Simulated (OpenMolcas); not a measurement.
# N2H3 (hydrazinyl radical): a chain of runs

Wanted: a single-point energy (UHF/STO-3G), then the energy (CASSCF(3,3)/STO-3G), then a single-point energy (CASPT2(3,3)/STO-3G), then a single-point energy (NEVPT2(3,3)/STO-3G), then a single-point energy (MRCI(3,3)/STO-3G) of N2H3 (hydrazinyl radical). 

The results are computed with OpenMolcas 26.06.

## Step 1: The molecule

The species is N2H3 (5 atoms), meant as a doublet with charge 0. SMILES: `[NH]N`. The N2–H4 distance was set to 2.526 Å, away from the relaxed value. At this shape the atoms don't form one bonded unit as the SMILES string has it.

Bond lengths: N1–N2 1.335 Å, N1–H3 1.020 Å, N2–H5 1.017 Å. Angles: N1–N2–H5 121.7°, N2–N1–H3 109.8°.

## Step 2: A single-point energy at UHF/STO-3G (run 1)

File step1.input:

```
&GATEWAY
 BasLib=$CurrDir
 Coord
 5
 angstrom
 N        1.200266      -1.294238       0.856501
 N        1.248966      -0.236788       0.043361
 H        2.126986      -1.477908       1.240331
 H       -1.043070       0.577800      -0.638700
 H        1.967786       0.476092       0.135471
 Basis=STO-3G
 Group=NoSym

&SEWARD

&SCF
 UHF
 Spin=2
 Scramble=0.25
 PrOrbitals=1 1
```

The basis set STO-3G is read from a file made from the Basis Set Exchange's data (not shown).

Run with:

```console
$ export MOLCAS_MEM=1860
$ pymolcas step1.input > step1.log
```

The program printed:

```text
--- Start Module: gateway ---
[...]
--- Stop Module: gateway /rc=_RC_ALL_IS_WELL_ ---
--- Start Module: seward ---
[...]
      Basis functions           13
--- Stop Module: seward /rc=_RC_ALL_IS_WELL_ ---
--- Start Module: scf ---
[...]
       Convergence after  25 Iterations
[...]
::    Total SCF energy                               -109.0155710697
[...]
      Total spin, S                                     0.7879880990
[...]
      Total electronic charge=   17.000000
      Total            charge=   -0.000000
[...]
      Dipole Moment (debye):
      Origin of the operator (angstrom)=    1.2044   -0.7047    0.4300
                   X=  2.6865E+00               Y=  8.0286E-01               Z=  8.8929E-01           Total=  2.9416E+00
      Quadrupole Moment (debye*angstrom):
[...]
--- Stop Module: scf /rc=_RC_ALL_IS_WELL_ ---
[...]
```

Run time: 2.2 s. Hardware: 1 thread of Intel Xeon Platinum 8375C at 2.90GHz (Ice Lake), shared host; peak memory 0.37 GiB.

## Step 3: A single-point energy at CASSCF(3,3)/STO-3G (run 2)

File step2.input:

```
&GATEWAY
  BASLIB=$CurrDir
  COORD
  5
  angstrom
  N        1.200266      -1.294238       0.856501
  N        1.248966      -0.236788       0.043361
  H        2.126986      -1.477908       1.240331
  H       -1.043070       0.577800      -0.638700
  H        1.967786       0.476092       0.135471
  BASIS=STO-3G
  GROUP=NoSym

&SEWARD

&RASSCF
  FILEORB=$CurrDir/step1.UnaOrb
  SPIN=2
  NACTEL=3 0 0
  INACTIVE=7
  RAS2=3
  ORBLISTING=Nothing
  ORBAPPEAR=Compact
```

The basis set STO-3G is read from a file made from the Basis Set Exchange's data (not shown).

Run with:

```console
$ export MOLCAS_MEM=1860
$ pymolcas step2.input > step2.log
```

The program printed:

```text
--- Start Module: gateway ---
[...]
--- Stop Module: gateway /rc=_RC_ALL_IS_WELL_ ---
--- Start Module: seward ---
[...]
      Basis functions           13
--- Stop Module: seward /rc=_RC_ALL_IS_WELL_ ---
--- Start Module: rasscf ---
[...]
      Number of active orbitals                  3
[...]
      Spin quantum number                      0.5
[...]
      Active orbitals                            3
[...]
      Number of CSFs                             8
[...]
      Number of root(s) required                 1
[...]
      Convergence after 17 iterations
[...]
      printout of CI-coefficients larger than  0.05 for root  1
      energy=    -109.053607
      conf/sym  111     Coeff  Weight
             1  2u0  -0.94643 0.89573
             8  0u2  -0.32255 0.10404
      Natural orbitals and occupation numbers for root  1
      sym 1:   1.791625   0.999953   0.208422
      ************************************************************************************************************************
      *                                                    Final results                                                     *
[...]
::    RASSCF root number  1 Total energy:   -109.05360654
[...]
      Total electronic charge=   17.000000
      Total            charge=   -0.000000
[...]
      Dipole Moment (debye):
      Origin of the operator (angstrom)=    1.2044   -0.7047    0.4300
                   X=  2.7391E+00               Y=  7.8336E-01               Z=  8.7804E-01           Total=  2.9811E+00
      Quadrupole Moment (debye*angstrom):
[...]
--- Stop Module: rasscf /rc=_RC_ALL_IS_WELL_ ---
[...]
```

It took 2 s on 1 thread of Intel Xeon Platinum 8375C at 2.90GHz (Ice Lake), shared host; peak memory 0.37 GiB.

## Step 4: A single-point energy at CASPT2(3,3)/STO-3G (run 3)

File step3.input:

```
&GATEWAY
BasLib=$CurrDir
Coord
5
angstrom
N        1.200266      -1.294238       0.856501
N        1.248966      -0.236788       0.043361
H        2.126986      -1.477908       1.240331
H       -1.043070       0.577800      -0.638700
H        1.967786       0.476092       0.135471
Basis=STO-3G
Group=NoSym
&SEWARD
&RASSCF
FileOrb=$CurrDir/step2.RasOrb
Spin=2
Nactel=3 0 0
Inactive=7
Ras2=3
OrbListing=Nothing
OrbAppear=Compact
&CASPT2
Imaginary=0.1
Frozen=2
```

The basis set STO-3G is read from a file made from the Basis Set Exchange's data (not shown).

Run with:

```console
$ export MOLCAS_MEM=1860
$ pymolcas step3.input > step3.log
```

The program printed:

```text
--- Start Module: gateway ---
[...]
--- Stop Module: gateway /rc=_RC_ALL_IS_WELL_ ---
[...]
      Basis functions           13
[...]
--- Start Module: rasscf ---
[...]
      Number of active orbitals                  3
[...]
      Spin quantum number                      0.5
[...]
      Active orbitals                            3
[...]
      Number of CSFs                             8
[...]
      Number of root(s) required                 1
[...]
      Convergence after  4 iterations
[...]
      printout of CI-coefficients larger than  0.05 for root  1
      energy=    -109.053607
      conf/sym  111     Coeff  Weight
             1  2u0  -0.94643 0.89573
             8  0u2  -0.32255 0.10404
      Natural orbitals and occupation numbers for root  1
      sym 1:   1.791626   0.999953   0.208421
      ************************************************************************************************************************
      *                                                    Final results                                                     *
[...]
::    RASSCF root number  1 Total energy:   -109.05360654
[...]
      Total electronic charge=   17.000000
      Total            charge=   -0.000000
[...]
      Dipole Moment (debye):
      Origin of the operator (angstrom)=    1.2044   -0.7047    0.4300
                   X=  2.7391E+00               Y=  7.8336E-01               Z=  8.7803E-01           Total=  2.9811E+00
      Quadrupole Moment (debye*angstrom):
[...]
--- Stop Module: rasscf /rc=_RC_ALL_IS_WELL_ ---
--- Start Module: caspt2 ---
[...]
      E2 (Variational):          -0.0750450870
      Total energy:            -109.1286516252
[...]
      Reference weight:           0.96908
[...]
::    CASPT2 Root  1     Total energy:   -109.12865163
[...]
--- Stop Module: caspt2 /rc=_RC_ALL_IS_WELL_ ---
[...]
```

Wall time 2 s (1 thread of Intel Xeon Platinum 8375C at 2.90GHz (Ice Lake), shared host); peak memory 0.37 GiB.

## Step 5: The energy at NEVPT2(3,3)/STO-3G (run 4)

File step4.input:

```
* H3N2 NEVPT2
&GATEWAY
BasLib
$CurrDir
Coord
5
angstrom
N        1.200266      -1.294238       0.856501
N        1.248966      -0.236788       0.043361
H        2.126986      -1.477908       1.240331
H       -1.043070       0.577800      -0.638700
H        1.967786       0.476092       0.135471
Basis
STO-3G
Group
NoSym
&SEWARD
&RASSCF
FileOrb
$CurrDir/step2.RasOrb
Spin
2
Nactel
3 0 0
Inactive
7
Ras2
3
OrbListing
Nothing
OrbAppear
Compact
&CASPT2
SC-NEVPT2
Frozen
2
```

The basis set STO-3G is read from a file made from the Basis Set Exchange's data (not shown).

Run with:

```console
$ export MOLCAS_MEM=1860
$ pymolcas step4.input > step4.log
```

The program printed:

```text
--- Start Module: gateway ---
[...]
--- Stop Module: gateway /rc=_RC_ALL_IS_WELL_ ---
[...]
      Basis functions           13
[...]
--- Start Module: rasscf ---
[...]
      Number of active orbitals                  3
[...]
      Spin quantum number                      0.5
[...]
      Active orbitals                            3
[...]
      Number of CSFs                             8
[...]
      Number of root(s) required                 1
[...]
      Convergence after  4 iterations
[...]
      printout of CI-coefficients larger than  0.05 for root  1
      energy=    -109.053607
      conf/sym  111     Coeff  Weight
             1  2u0  -0.94643 0.89573
             8  0u2  -0.32255 0.10404
      Natural orbitals and occupation numbers for root  1
      sym 1:   1.791626   0.999953   0.208421
      ************************************************************************************************************************
      *                                                    Final results                                                     *
[...]
::    RASSCF root number  1 Total energy:   -109.05360654
[...]
      Total electronic charge=   17.000000
      Total            charge=   -0.000000
[...]
      Dipole Moment (debye):
      Origin of the operator (angstrom)=    1.2044   -0.7047    0.4300
                   X=  2.7391E+00               Y=  7.8336E-01               Z=  8.7803E-01           Total=  2.9811E+00
      Quadrupole Moment (debye*angstrom):
[...]
--- Stop Module: rasscf /rc=_RC_ALL_IS_WELL_ ---
--- Start Module: caspt2 ---
[...]
      E2 (Variational):          -0.0755128562
[...]
      E2 (Variational):          -0.0753740648
      Total energy:            -109.1289806030
[...]
      Reference weight:           0.96884
[...]
::    SC-NEVPT2 Root  1     Total energy:   -109.12898060
[...]
--- Stop Module: caspt2 /rc=_RC_ALL_IS_WELL_ ---
[...]
```

It took 1.8 s on 1 thread of Intel Xeon Platinum 8375C at 2.90GHz (Ice Lake), shared host; peak memory 0.37 GiB.

## Step 6: A single-point energy at MRCI(3,3)/STO-3G (run 5)

File step5.input:

```
>>> EXPORT MOLCAS_PRINT=2

&GATEWAY
 BasLib=$CurrDir
 Coord
 5
 angstrom
 N        1.200266      -1.294238       0.856501
 N        1.248966      -0.236788       0.043361
 H        2.126986      -1.477908       1.240331
 H       -1.043070       0.577800      -0.638700
 H        1.967786       0.476092       0.135471
 Basis=STO-3G
 Group=NoSym

&SEWARD

&RASSCF
 FileOrb=$CurrDir/step2.RasOrb
 Spin=2
 Nactel=3 0 0
 Inactive=7
 Ras2=3
 OrbListing=Nothing
 OrbAppear=Compact

&MOTRA
 LumOrb
 Frozen=2

&GUGA
 Electrons=13
 Spin=2
 Inactive=5
 Active=3
 CIAll=1

&MRCI
 SDCI
```

The basis set STO-3G is read from a file made from the Basis Set Exchange's data (not shown).

Run with:

```console
$ export MOLCAS_MEM=1860
$ pymolcas step5.input > step5.log
```

The program printed:

```text
--- Start Module: gateway ---
[...]
--- Stop Module: gateway /rc=_RC_ALL_IS_WELL_ ---
[...]
      Basis functions           13
[...]
      Number of active orbitals                  3
[...]
      Spin quantum number                      0.5
[...]
      Active orbitals                            3
[...]
      Number of CSFs                             8
[...]
      Number of root(s) required                 1
[...]
      Convergence after  4 iterations
[...]
      printout of CI-coefficients larger than  0.05 for root  1
      energy=    -109.053607
      conf/sym  111     Coeff  Weight
             1  2u0  -0.94643 0.89573
             8  0u2  -0.32255 0.10404
      Natural orbitals and occupation numbers for root  1
      sym 1:   1.791626   0.999953   0.208421
      ************************************************************************************************************************
      *                                                    Final results                                                     *
[...]
::    RASSCF root number  1 Total energy:   -109.05360654
[...]
      Dipole Moment (debye):
      Origin of the operator (angstrom)=    1.2044   -0.7047    0.4300
                   X=  2.7391E+00               Y=  7.8336E-01               Z=  8.7803E-01           Total=  2.9811E+00
      Quadrupole Moment (debye*angstrom):
[...]
--- Start Module: guga ---
[...]
--- Start Module: mrci ---
[...]
       (But an ACPF correction will be computed)
       USE THE DEFAULT ACPF G-VALUE GFAC=  0.15384615384615385
[...]
                      CI ENERGY:  -109.15046360
[...]
                ACPF CORRECTION:    -0.00464646
[...]
      Total electronic charge=   17.000000
      Total            charge=   -0.000000
[...]
     ACPF CORRECTION:     -0.00464646
[...]
  CI State   1     Total energy:   -109.15046360     QDav:     -0.00553958     QACPF:     -0.00464646
[...]
```

Run time: 2.3 s. Hardware: 1 thread of Intel Xeon Platinum 8375C at 2.90GHz (Ice Lake), shared host; peak memory 0.37 GiB.

## Step 7: Summary of results

| quantity | value |
| --- | --- |
| run 1, UHF/STO-3G: total energy | -109.01557 Eh |
| run 1, UHF/STO-3G: dipole moment | 2.94 D |
| run 1, UHF/STO-3G: HOMO energy (highest over α and β) | -8.92 eV |
| run 1, UHF/STO-3G: LUMO energy (lowest over α and β) | 7.90 eV |
| run 1, UHF/STO-3G: ⟨S²⟩ | 1.409 |
| run 2, CASSCF(3,3)/STO-3G: total energy | -109.05361 Eh |
| run 2, CASSCF(3,3)/STO-3G: dipole moment (CASSCF density) | 2.98 D |
| run 3, CASPT2(3,3)/STO-3G: total energy | -109.12865 Eh |
| run 3, CASPT2(3,3)/STO-3G: dipole moment (CASSCF density) | 2.98 D |
| run 4, NEVPT2(3,3)/STO-3G: total energy | -109.12898 Eh |
| run 4, NEVPT2(3,3)/STO-3G: dipole moment (CASSCF density) | 2.98 D |
| run 5, MRCI(3,3)/STO-3G: total energy | -109.15046 Eh |
| run 5, MRCI(3,3)/STO-3G: dipole moment (CASSCF density) | 2.98 D |

⟨S²⟩ (run 1, UHF/STO-3G) is 1.41 where a pure doublet has 0.75: the reference is spin-contaminated. Mulliken charges (run 2, CASSCF(3,3)/STO-3G) run from -0.17 on N2 to +0.17 on H5; they depend strongly on the basis. Mulliken charges (run 3, CASPT2(3,3)/STO-3G) of the CASSCF density run from -0.17 on N2 to +0.17 on H5; they depend strongly on the basis. Mulliken charges (run 4, NEVPT2(3,3)/STO-3G) of the CASSCF density run from -0.17 on N2 to +0.17 on H5; they depend strongly on the basis.
